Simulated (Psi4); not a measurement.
# SiH3 (SMILES [SiH3]) at UCCSD/cc-pVTZ

What is the energy change on altering one bond length of SiH3 at UCCSD/cc-pVTZ? 

Program for the calculation: Psi4 1.11.

## 1. The structure to begin with

The species is SiH3 (4 atoms), meant as a doublet with charge 0. SMILES: `[SiH3]`. The shape is that of a PBE0-D4/def2-TZVP optimisation.

Bond lengths: Si1–H2 1.486 Å, Si1–H3 1.486 Å, Si1–H4 1.486 Å. Angles: H2–Si1–H3 111.2°, H2–Si1–H4 111.2°, H3–Si1–H4 111.2°.

## 2. A single-point energy at UCCSD/cc-pVTZ

job.py

```python
import psi4

psi4.set_memory(1600000000)
psi4.set_num_threads(1)
psi4.set_output_file('run.log', False)

m = psi4.geometry("""
0 2
Si
H 1 1.486044
H 1 1.486043 2 111.24813
H 1 1.486043 3 111.24925 2 -124.63993
symmetry c1
""")

options = {'basis': 'cc-pVTZ', 'reference': 'uhf', 'puream': True, 'e_convergence': 1e-09, 'd_convergence': 1e-08, 'scf_type': 'pk', 'num_frozen_docc': 5, 'maxiter': 100}
psi4.set_options(options)

e = psi4.energy("ccsd", molecule=m)
print(f'ccsd energy: {e:.10f} Eh')
```

Command:

```sh
$ python job.py
```

run.log:

```text
h
    h
    h

    -----------------------------------------------------------------------

    Memory:     1.5 GiB
    Threads:    1
                ecpint, einsums, f̶o̶r̶t̶e̶, gauxc, gcp, g̶d̶m̶a̶, geometric, g̶p̶u̶_̶d̶f̶c̶c̶,
                i̶n̶t̶e̶g̶r̶a̶t̶o̶r̶x̶x̶, i̶p̶i̶, libefp, m̶d̶i̶, m̶p̶2̶d̶, m̶r̶c̶c̶, ooo,
                o̶p̶e̶n̶f̶e̶r̶m̶i̶o̶n̶p̶s̶i̶4̶, pcmsolver, p̶s̶i̶4̶f̶o̶c̶k̶c̶i̶, p̶s̶i̶x̶a̶s̶,
                p̶y̶e̶i̶n̶s̶u̶m̶s̶, r̶e̶s̶p̶, s̶i̶m̶i̶n̶t̶, s̶n̶s̶m̶p̶2̶,
                v̶2̶r̶d̶m̶_̶c̶a̶s̶s̶c̶f̶

   => Loading Basis Set <=

    Name: CC-PVTZ
    Role: ORBITAL
    Keyword: BASIS

         ---------------------------------------------------------
                                   SCF
                              UHF Reference
                        1 Threads,   1525 MiB Core
         ---------------------------------------------------------

  ==> Geometry <==

    Molecular point group: c1
    Full point group: C1

    Geometry (in Angstrom), charge = 0, multiplicity = 2:

       Center              X                  Y                   Z               Mass
    ------------   -----------------  -----------------  -----------------  -----------------
         SI          -0.037045360697    -0.019432673842    -0.013294363806    27.976926534650
         H           -0.037045360697    -0.019432673842     1.472749636194     1.007825032230
         H           -0.037045360697     1.365588674106    -0.551847669966     1.007825032230
         H            1.102459040828    -0.806710688757    -0.551854336311     1.007825032230

  Running in c1 symmetry.

  Rotational constants: A =      4.70245  B =      4.70238  C =      2.77977 [cm^-1]
  Rotational constants: A = 140975.76158  B = 140973.94673  C =  83335.42196 [MHz]
  Nuclear repulsion =   15.603294462605398

  Charge       = 0
  Multiplicity = 2
  Electrons    = 17
  Nalpha       = 9
  Nbeta        = 8

  ==> Algorithm <==

  SCF Algorithm Type is PK.
  DIIS enabled.
  MOM disabled.
  Fractional occupation disabled.
  Guess Type is SAD.
  Energy threshold   = 1.00e-09
  Density threshold  = 1.00e-08
  Integral threshold = 1.00e-12

  ==> Primary Basis <==

  Basis Set: CC-PVTZ
    Blend: CC-PVTZ
    Number of shells: 30
    Number of basis functions: 76
    Number of Cartesian functions: 84
    Spherical Harmonics?: true
    Max angular momentum: 3

  ==> Integral Setup <==

  Using in-core PK algorithm.
   Calculation information:
      Number of atoms:                   4
      Number of AO shells:              30
      Number of primitives:             84
      Number of atomic orbitals:        84
      Number of basis functions:        76

      Integral cutoff                 1.00e-12
      Number of threads:                 1

  Performing in-core PK
  Using 8564402 doubles for integral storage.
  We computed 108345 shell quartets total.
  Whereas there are 108345 unique shell quartets.

  ==> DiskJK: Disk-Based J/K Matrices <==

    J tasked:                  Yes
    K tasked:                  Yes
    wK tasked:                  No
    Memory [MiB]:             1144
    Schwarz Cutoff:          1E-12

  Minimum eigenvalue in the overlap matrix is 3.0691484061E-03.
  Reciprocal condition number of the overlap matrix is 6.3664861134E-04.
    Using symmetric orthogonalization.

  ==> Pre-Iterations <==

  SCF Guess: Superposition of Atomic Densities via on-the-fly atomic UHF (no occupation information).

   -------------------------
    Irrep   Nso     Nmo
   -------------------------
     A         76      76
   -------------------------
    Total      76      76
   -------------------------

  ==> Iterations <==

                        Total Energy        Delta E     RMS |[F,P]|

   @UHF iter SAD:  -290.10681424688664   -2.90107e+02   0.00000e+00
   @UHF iter   1:  -290.61570142449932   -5.08887e-01   1.92191e-03 DIIS/ADIIS
   @UHF iter   2:  -290.63613987551298   -2.04385e-02   6.23939e-04 DIIS/ADIIS
   @UHF iter   3:  -290.63938579257581   -3.24592e-03   2.49729e-04 DIIS/ADIIS
   @UHF iter   4:  -290.64022328472197   -8.37492e-04   6.19688e-05 DIIS
   @UHF iter   5:  -290.64028510343707   -6.18187e-05   1.87254e-05 DIIS
   @UHF iter   6:  -290.64029101779425   -5.91436e-06   6.65110e-06 DIIS
   @UHF iter   7:  -290.64029165983186   -6.42038e-07   2.32694e-06 DIIS
   @UHF iter   8:  -290.64029173735827   -7.75264e-08   5.94555e-07 DIIS
   @UHF iter   9:  -290.64029174283775   -5.47948e-09   2.25915e-07 DIIS
   @UHF iter  10:  -290.64029174370523   -8.67487e-10   6.28355e-08 DIIS
   @UHF iter  11:  -290.64029174375986   -5.46265e-11   1.33051e-08 DIIS
   @UHF iter  12:  -290.64029174376208   -2.21689e-12   2.86340e-09 DIIS
  Energy and wave function converged.

  ==> Post-Iterations <==

   @Spin Contamination Metric:   5.019057563E-03
   @S^2 Expected:                7.500000000E-01
   @S^2 Observed:                7.550190576E-01
   @S   Expected:                5.000000000E-01
   @S   Observed:                5.000000000E-01

    Orbital Energies [Eh]
    ---------------------

    Alpha Occupied:

       1A    -68.788716     2A     -6.138207     3A     -4.251051
       4A     -4.240893     5A     -4.240893     6A     -0.729450
       7A     -0.492935     8A     -0.492933     9A     -0.337275

    Alpha Virtual:

      10A      0.146885    11A      0.146886    12A      0.160154
      13A      0.263941    14A      0.302166    15A      0.302167
      16A      0.322432    17A      0.322432    18A      0.354456
      19A      0.436740    20A      0.436741    21A      0.453416
      22A      0.554086    23A      0.736242    24A      0.736243
      25A      0.836883    26A      0.897266    27A      0.897266
      28A      1.010272    29A      1.090970    30A      1.090971
      31A      1.160236    32A      1.160236    33A      1.167411
      34A      1.235915    35A      1.235916    36A      1.343893
      37A      1.439179    38A      1.446558    39A      1.446562
      40A      1.571792    41A      1.571794    42A      1.597949
      43A      1.625880    44A      1.796103    45A      1.796104
      46A      2.453367    47A      2.629613    48A      2.629616
      49A      2.796004    50A      3.133422    51A      3.133433
      52A      3.436133    53A      3.477129    54A      3.477130
      55A      3.632185    56A      3.634686    57A      3.634687
      58A      3.730836    59A      3.832276    60A      3.832285
      61A      3.873458    62A      3.879207    63A      3.879210
      64A      3.994512    65A      4.184456    66A      4.184456
      67A      4.236790    68A      4.264589    69A      4.301443
      70A      4.301443    71A      4.409536    72A      4.476060
      73A      4.476066    74A      4.943024    75A      4.943029
      76A      5.248279

    Beta Occupied:

       1A    -68.782645     2A     -6.129297     3A     -4.236806
       4A     -4.236806     5A     -4.227690     6A     -0.683675
       7A     -0.485509     8A     -0.485507

    Beta Virtual:

       9A      0.045649    10A      0.167130    11A      0.167132
      12A      0.175084    13A      0.302228    14A      0.304953
      15A      0.304954    16A      0.357575    17A      0.357575
      18A      0.420778    19A      0.457473    20A      0.457474
      21A      0.480649    22A      0.571582    23A      0.749528
      24A      0.749529    25A      0.837963    26A      0.911061
      27A      0.911061    28A      1.026916    29A      1.097862
      30A      1.097863    31A      1.189826    32A      1.189827
      33A      1.192945    34A      1.251790    35A      1.251791
      36A      1.379441    37A      1.445514    38A      1.460761
      39A      1.460765    40A      1.590879    41A      1.590881
      42A      1.604998    43A      1.632583    44A      1.799247
      45A      1.799248    46A      2.498218    47A      2.634152
      48A      2.634155    49A      2.799847    50A      3.138199
      51A      3.138210    52A      3.438418    53A      3.478579
      54A      3.478580    55A      3.635542    56A      3.636790
      57A      3.636792    58A      3.734213    59A      3.833422
      60A      3.833431    61A      3.875220    62A      3.882499
      63A      3.882501    64A      3.994907    65A      4.185485
      66A      4.185485    67A      4.239470    68A      4.267238
      69A      4.303872    70A      4.303873    71A      4.413156
      72A      4.476947    73A      4.476953    74A      4.944502
      75A      4.944506    76A      5.252651

    Final Occupation by Irrep:
              A
    DOCC [     8 ]
    SOCC [     1 ]
    NA   [     9 ]
    NB   [     8 ]

  @UHF Final Energy:  -290.64029174376208

   => Energetics <=

    Nuclear Repulsion Energy =             15.6032944626053975
    One-Electron Energy =                -433.5068845150656216
    Two-Electron Energy =                 127.2632983086981540
    Total Energy =                       -290.6402917437620772

  UHF NO Occupations:
  HONO-2 :    7  A 1.9997539
  HONO-1 :    8  A 1.9979857
  HONO-0 :    9  A 1.0000000
  LUNO+0 :   10  A 0.0020143
  LUNO+1 :   11  A 0.0002461
  LUNO+2 :   12  A 0.0002461
  LUNO+3 :   13  A 0.0000046

Computation Completed

Properties will be evaluated at   0.000000,   0.000000,   0.000000 [a0]

Properties computed using the SCF density matrix

 Multipole Moments:

 ------------------------------------------------------------------------------------
     Multipole            Electronic (a.u.)      Nuclear  (a.u.)        Total (a.u.)
 ------------------------------------------------------------------------------------

 L = 1.  Multiply by 2.5417464519 to convert [e a0] to [Debye]
 Dipole X            :         -0.9758571            0.9632563           -0.0126008
 Dipole Y            :         -0.5119016            0.5052899           -0.0066117
 Dipole Z            :         -0.3502108            0.3456811           -0.0045298
 Magnitude           :                                                    0.0149337

 ------------------------------------------------------------------------------------

	total time  =          2 seconds =       0.03 minutes
 MINTS: Wrapper to libmints.

   Calculation information:
      Number of threads:                 1
      Number of atoms:                   4
      Number of AO shells:              30
      Number of SO shells:              30
      Number of primitives:             84
      Number of atomic orbitals:        84
      Number of basis functions:        76

      Number of irreps:                  1
      Integral cutoff                 1.00e-12
      Number of functions per irrep: [  76 ]

 OEINTS: Overlap, kinetic, potential, dipole, and quadrupole integrals
         stored in file 35.

      Computing two-electron integrals...done
      Computed 3121128 non-zero two-electron integrals.
        Stored in file 33.

	Wfn Parameters:
	--------------------
	Wavefunction         = CCSD
	Number of irreps     = 1
	Number of MOs        = 76
	Number of active MOs = 71
	AO-Basis             = NONE
	Semicanonical        = false
	Reference            = UHF
	Print Level          = 1

	IRREP	# MOs	# FZDC	# DOCC	# SOCC	# VIRT	# FZVR
	-----	-----	------	------	------	------	------
	 A	   76	    5	    3	    1	    67	    0
	Transforming integrals...
	IWL integrals will be deleted.
	(OO|OO)...
	Presorting SO-basis two-electron integrals.
	Sorting File: SO Ints (nn|nn) nbuckets = 1
	Constructing frozen core operators
	Starting AA/AB first half-transformation.
	Sorting AA/AB half-transformed integrals.
	Starting BB first half-transformation.
	Sorting BB half-transformed integrals.
	First half integral transformation complete.
	Starting AA second half-transformation.
	Starting AB second half-transformation.
	Starting BB second half-transformation.
	Two-electron integral transformation complete.
	(OO|OV)...
	Starting AA second half-transformation.
	Starting AB second half-transformation.
	Starting BB second half-transformation.
	Two-electron integral transformation complete.
	(OO|VV)...
	Starting AA second half-transformation.
	Starting AB second half-transformation.
	Starting BB second half-transformation.
	Two-electron integral transformation complete.
	(OV|OO)...
	Starting AA/AB first half-transformation.
	Sorting AA/AB half-transformed integrals.
	Starting BB first half-transformation.
	Sorting BB half-transformed integrals.
	First half integral transformation complete.
	Starting AA second half-transformation.
	Starting AB second half-transformation.
	Starting BB second half-transformation.
	Two-electron integral transformation complete.
	(OV|OV)...
	Starting AA second half-transformation.
	Starting AB second half-transformation.
	Starting BB second half-transformation.
	Two-electron integral transformation complete.
	(OV|VV)...
	Starting AA second half-transformation.
	Starting AB second half-transformation.
	Starting BB second half-transformation.
	Two-electron integral transformation complete.
	(VV|OO)...
	Starting AA/AB first half-transformation.
	Sorting AA/AB half-transformed integrals.
	Starting BB first half-transformation.
	Sorting BB half-transformed integrals.
	First half integral transformation complete.
	Starting AA second half-transformation.
	Starting AB second half-transformation.
	Starting BB second half-transformation.
	Two-electron integral transformation complete.
	(VV|OV)...
	Starting AA second half-transformation.
	Starting AB second half-transformation.
	Starting BB second half-transformation.
	Two-electron integral transformation complete.
	(VV|VV)...
	Starting AA second half-transformation.
	Starting AB second half-transformation.
	Starting BB second half-transformation.
	Two-electron integral transformation complete.
	Frozen core energy     =   -295.85799107868775

	Size of irrep 0 of <AB|CD> integrals:      4.889 (MW) /     39.108 (MB)
	Total:                                     4.889 (MW) /     39.108 (MB)

	Size of irrep 0 of <ab|cd> integrals:      5.189 (MW) /     41.514 (MB)
	Total:                                     5.189 (MW) /     41.514 (MB)

	Size of irrep 0 of <Ab|Cd> integrals:     20.757 (MW) /    166.057 (MB)
	Total:                                    20.757 (MW) /    166.057 (MB)

	Size of irrep 0 of <IA|BC> integrals:      1.203 (MW) /      9.624 (MB)
	Total:                                     1.203 (MW) /      9.624 (MB)

	Size of irrep 0 of <ia|bc> integrals:      0.943 (MW) /      7.546 (MB)
	Total:                                     0.943 (MW) /      7.546 (MB)

	Size of irrep 0 of <Ia|Bc> integrals:      1.239 (MW) /      9.914 (MB)
	Total:                                     1.239 (MW) /      9.914 (MB)

	Size of irrep 0 of <iA|bC> integrals:      0.916 (MW) /      7.326 (MB)
	Total:                                     0.916 (MW) /      7.326 (MB)

	Size of irrep 0 of tIjAb amplitudes:       0.055 (MW) /      0.437 (MB)
	Total:                                     0.055 (MW) /      0.437 (MB)

	Nuclear Rep. energy          =     15.60329446260540
	SCF energy                   =   -290.64029174376208
	One-electron energy          =    -17.06390561930263
	Two-electron (AA) energy     =      1.63527831200238
	Two-electron (BB) energy     =      0.78313795082774
	Two-electron (AB) energy     =      4.25989422879116
	Two-electron energy          =      6.67831049162129
	Reference energy             =   -290.64029174376367

	total time  =          4 seconds =       0.07 minutes
            **************************
            *                        *
            *        CCENERGY        *
            *                        *
            **************************

    Nuclear Rep. energy (wfn)     =   15.603294462605398
    SCF energy          (wfn)     = -290.640291743762077
    Reference energy    (file100) = -290.640291743763669

    Input parameters:
    -----------------
    Wave function   =     CCSD
    Reference wfn   =     UHF
    Brueckner       =     No
    Memory (Mbytes) =     1600.0
    Maxiter         =    100
    R_Convergence   =     1.0e-07
    E_Convergence   =     1.0e-09
    Restart         =     Yes
    DIIS            =     Yes
    AO Basis        =     NONE
    ABCD            =     NEW
    Cache Level     =     2
    Cache Type      =     LRU
    Print Level     =     1
    Num. of threads =     1
    # Amps to Print =     10
    Print MP2 Amps? =     No
    Analyze T2 Amps =     No
    Print Pair Ener =     No
    Local CC        =     No
    SCS-MP2         =     False
    SCSN-MP2        =     False
    SCS-CCSD        =     False

MP2 correlation energy -0.1165110509583796
                Solving CC Amplitude Equations
                ------------------------------
  Iter             Energy              RMS        T1Diag      D1Diag    New D1Diag    D2Diag
  ----     ---------------------    ---------   ----------  ----------  ----------   --------
     0        -0.116511050958380    0.000e+00    0.000000    0.000000    0.000000    0.000000
     1        -0.135191535560148    5.407e-02    0.009594    0.000000    0.000000    0.000000
     2        -0.142457324319474    2.059e-02    0.016431    0.000000    0.000000    0.000000
     3        -0.142735421811810    5.820e-03    0.019332    0.000000    0.000000    0.000000
     4        -0.142715321595042    1.872e-03    0.020114    0.000000    0.000000    0.000000
     5        -0.142700683576428    7.659e-04    0.020422    0.000000    0.000000    0.000000
     6        -0.142703755557571    2.546e-04    0.020454    0.000000    0.000000    0.000000
     7        -0.142706962059179    7.675e-05    0.020454    0.000000    0.000000    0.000000
     8        -0.142706982255953    2.218e-05    0.020456    0.000000    0.000000    0.000000
     9        -0.142706800948545    6.971e-06    0.020455    0.000000    0.000000    0.000000
    10        -0.142706833691844    2.401e-06    0.020455    0.000000    0.000000    0.000000
    11        -0.142706832671783    6.981e-07    0.020455    0.000000    0.000000    0.000000
    12        -0.142706822613341    2.372e-07    0.020455    0.000000    0.000000    0.000000
    13        -0.142706812266935    8.282e-08    0.020455    0.000000    0.000000    0.000000
    14        -0.142706811961933    2.513e-08    0.020455    0.000000    0.000000    0.000000
    15        -0.142706812551487    9.998e-09    0.020455    0.000000    0.000000    0.000000

    Iterations converged.

    Largest TIA Amplitudes:
              3   3         0.0223266453
              3   2        -0.0201836218
              2   0         0.0130830260
              1   1        -0.0130829069
              3  11        -0.0121677830
              0   3        -0.0074974068
              3   8         0.0061865711
              2   9         0.0060745530
              1  10         0.0060745279
              0  12        -0.0046758206

    Largest Tia Amplitudes:
              0   3        -0.0150920978
              0   0         0.0149451071
              2   1         0.0136262404
              1   2        -0.0136259080
              0   4         0.0088769314
              0  12        -0.0086547035
              2  10         0.0073510208
              1  11         0.0073508593
              0   9        -0.0039077401
              0  24        -0.0033745073

    Largest TIJAB Amplitudes:
      3   2   7   3        -0.0191478047
      3   1   6   3        -0.0191476494
      3   1   6   0         0.0159846824
      3   2   6   1        -0.0159840635
      3   1   7   1        -0.0159837314
      3   2   7   0        -0.0159836882
      3   1   3   1        -0.0152558027
      3   2   3   0         0.0152554512
      3   2   7   2         0.0151513522
      3   1   6   2         0.0151500931

    Largest Tijab Amplitudes:
      2   1   2   1         0.0123726632
      2   1   7   1         0.0115281179
      2   1   8   2        -0.0115279667
      2   0   6   3        -0.0085922656
      1   0   5   3        -0.0085919112
      2   1  10   7        -0.0080388138
      2   1  11   8        -0.0080387929
      2   0   8   0         0.0079922872
      1   0   7   0        -0.0079922312
      2   1   6   5        -0.0072793460

    Largest TIjAb Amplitudes:
      3   0   3   0         0.0292397223
      1   1   1   2        -0.0265352076
      2   2   0   1        -0.0265345698
      2   2   5   6        -0.0238525266
      1   1   4   5        -0.0238520490
      2   2   7   8         0.0222963334
      1   1   6   7        -0.0222962536
      3   0   2   0        -0.0222106241
      2   2   2   3        -0.0212945032
      1   1   2   3        -0.0212924882

    SCF energy       (wfn)                    = -290.640291743762077
    Reference energy (file100)                = -290.640291743763669

    Opposite-spin MP2 correlation energy      =   -0.102357999568684
    Same-spin MP2 correlation energy          =   -0.014153051389696
    Singles MP2 correlation energy            =   -0.000000000000000
    MP2 correlation energy                    =   -0.116511050958380
      * MP2 total energy                      = -290.756802794722034

    Opposite-spin CCSD correlation energy     =   -0.126251378188734
    Same-spin CCSD correlation energy         =   -0.016455434362753
    Singles CCSD correlation energy           =   -0.000000000000000
    CCSD correlation energy                   =   -0.142706812551487
      * CCSD total energy                     = -290.782998556315135
```

On the terminal:

```text
ccsd energy: -290.7829985563 Eh
```

It took 11 s on 1 thread of Intel Xeon 6975P-C (Granite Rapids), shared host; peak memory 0.52 GiB.

[end of part 1 of 2]
